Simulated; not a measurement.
Elastic constant C12 (GPa) of 37 elemental metals, computed with PBE (plane waves, PAW) and with PBEsol (plane waves, PAW). The set holds measured phases with no doubt noted on the run or the magnetic state but for the caveats below. 6 more of the class have both values but aren't in it, for one of these reasons: built or high-temperature cells, doubts on the run or the magnetic state, unlike cells, values of zero, layered or molecular crystals. Solids without a value at one level (not run, failed, or a magnetic order lost), or held back for tests, aren't counted.

Every twentieth of the way through the set, in order of the shift (worked out from unrounded values):

| solid | PBE | PBEsol | shift (%) |
|---|---|---|---|
| hcp Y | 25.0 | 24.6 | -1.8 |
| bcc Ba | 7.26 | 7.22 | -0.6 |
| bcc Na | 7.22 | 7.30 | +1.1 |
| bcc K | 3.42 | 3.51 | +2.6 |
| hcp Sc | 37.7 | 38.9 | +3.1 |
| hcp Mg | 24.2 | 25.1 | +3.6 |
| bcc Cs | 1.85 | 1.92 | +3.9 |
| bcc Rb | 2.63 | 2.77 | +5.2 |
| hcp Hf | 69.5 | 73.1 | +5.3 |
| hcp Re | 266 | 285 | +7.2 |
| fcc Sr | 9.82 | 10.7 | +9.0 |
| hcp Tc | 219 | 240 | +9.8 |
| hcp Ru | 181 | 203 | +12.5 |
| hcp Co | 169 | 194 | +14.7 |
| white tin (β-Sn) | 55.7 | 64.2 | +15.3 |
| fcc Ni | 157 | 184 | +17.3 |
| bcc Fe | 147 | 177 | +20 |
| fcc Pb | 35.7 | 43.4 | +22 |
| hcp Cd | 38.4 | 46.9 | +22 |
| fcc Au | 131 | 164 | +26 |
| hcp Tl | 24.4 | 34.1 | +40 |

The shift from PBE to PBEsol has a median of +9.0 %, and eight in ten lie between +0.9 % and +23 %; PBEsol is the larger in 34 of 37. Each level is at its own cell, so the shift holds the change of volume too.

The program's runs of these crystals have no spin polarisation, but for bcc Fe, hcp Co, fcc Ni.

Density-functional runs with spin start from parallel moments for bcc Fe, parallel moments for hcp Co, parallel moments for fcc Ni.

Spin–orbit coupling is left out, also for the solids with elements from indium on (fcc Pt, hcp Os, bcc Ba, white tin (β-Sn), double-hcp La, hcp Tl, fcc Ir, hcp Re, bcc Cs, hcp Hf and 3 more); its size isn't shown.

Each level is taken at its own relaxed cell. The program's density-functional and Hartree–Fock values are scalar-relativistic unless marked +SOC, with PAW data made under PBE.

The program is a quantum-chemistry and plane-wave code.
